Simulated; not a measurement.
We consider hcp Mg, described by LDA (PAW).

Numerical settings: plane-wave cutoff 500 eV, 5×5×5 k mesh, Fermi–Dirac smearing 0.1 eV, cell of 36 sites, scalar-relativistic PAW data made under PBE.

**Question.** Give the computed vacancy formation energy before relaxation.

**Answer.** 
* **vacancy formation energy before relaxation**: 0.88 eV

Note: energies are extrapolated to zero smearing, and mesh and cell size move such values by some hundredths of an eV or more.

Static lattice: no zero-point or thermal effects.

Computing time: roughly 6 core-minutes.

The program is a quantum-chemistry and plane-wave code.
